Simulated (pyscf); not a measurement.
Optimised with ωB97X-D3(BJ)/def2-SVP in PySCF.

Problem. Estimate by transition-state theory the rate constant of H₂N–B(NH₂)–SH + ammonia (NH₃) → H₂N–B(NH₂)–NH₂ + H₂S (singlet surface; B–S, H–N broken, B–N, H–S formed) at 600 K, with ωB97M-D3(BJ)/def2-TZVP energies (ideal gas, 1 atm, RRHO with modes under 100 cm⁻¹ raised to 100, one conformer, R ln 2 for chiral ones without a mode under 150 cm⁻¹; no tunnelling).

Solution. The electronic barrier is 18.2 kcal/mol and the thermal terms add +23.2, so ΔG‡ = 41.4 kcal/mol. With k_BT/h = 1.25e+13 s⁻¹ and RT = 1.192 kcal/mol, and a volume of 8.18e-20 cm³ per molecule at 1 atm, k = 8.7e-22 cm³ molecule⁻¹ s⁻¹. Wigner's tunnelling factor for 347i cm⁻¹ would be 1.03. A shift of 1 kcal/mol in the barrier changes k by a factor 2.3. On the reactant side the descent ends in an adduct with a B–N contact, 3.1 kcal/mol over the separated species and 16.8 kcal/mol under the saddle at ωB97X-D3(BJ)/def2-TZVP. On the product side the descent ends in a complex (not fully relaxed), 4.7 kcal/mol under the separated species and 26.7 kcal/mol under the saddle at ωB97X-D3(BJ)/def2-TZVP. What is counted as formed (B–N) is already present as a longer contact in the reactant adduct; forming that adduct is a step of its own. The products may also form a dative adduct at H₂N–B(NH₂)–NH₂; it and routes through it were not searched. One saddle was located; it need not be the lowest between these sides.
